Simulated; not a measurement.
Atom: Br (charge 0, doublet).

Basis-set convergence of Hartree-Fock and MP2 correlation energies (hartree) with the program. Cores are frozen in the correlated levels unless marked. UHF or UKS for open shells. No spin-orbit coupling. The frozen core is the preceding noble-gas configuration, with the filled d and f shells of earlier blocks. No relativistic terms.

```json
[
 {"basis": "def2-SVP", "functions": "32", "E(HF)": "-2572.08220", "E(corr, MP2)": "-0.09751"},
 {"basis": "def2-TZVPP", "functions": "48", "E(HF)": "-2572.39810", "E(corr, MP2)": "-0.13407"},
 {"basis": "def2-QZVPP", "functions": "89", "E(HF)": "-2572.44770", "E(corr, MP2)": "-0.14969"}
]
```

Extrapolating the two largest sets (X = 3 and 4) as X^-3: E(corr) = (64·(-0.14969) - 27·(-0.13407))/37 = -0.1611 Eh, an estimate of the basis-set limit. The largest set recovers 92.9 % of it, the smallest 60.5 %.
